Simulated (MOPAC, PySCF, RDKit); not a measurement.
Complex: CH2O (SMILES C=O) (first 4 atoms) with CH2O (SMILES C=O); geometry from B3LYP-D3(BJ)/def2-TZVP, rigid monomers moved along the line of their centres of mass till C1···O6 is 3.75 Å.
(charge 0, multiplicity 1):
```
atom    x (Å)    y (Å)    z (Å)
----  -------  -------  -------
C      0.4344  -0.1544  -0.1398
O     -0.1445   0.8975  -0.2220
H     -0.1003  -1.1209  -0.1396
H      1.5356  -0.2159  -0.0809
C     -0.0506   0.4769   3.9285
O      0.5161  -0.5297   3.5942
H     -0.2146   0.7163   4.9948
H     -0.4287   1.2007   3.1850
```

Counterpoise-corrected where a basis set is named; no monomer relaxation. RDKit's UFF carries no charges.

Rows in 6-31G* carry no dispersion term and start afresh at each structure (6-31G* with six Cartesian d functions). The state reached by PM3, PM6 isn't checked.

Run with MOPAC for PM3, PM6 (differences of heats of formation); PySCF for 6-31G* rows; RDKit for the force fields. Values without a source in brackets are computed.

Task: One of these levels gives -1.20 kcal/mol for the interaction energy. Name it.
A. UFF
B. PM6
C. B3LYP/6-31G*
D. PM3

Result: C, B3LYP/6-31G*. The others give -0.50 (UFF), -0.86 (PM3), -1.80 (PM6)
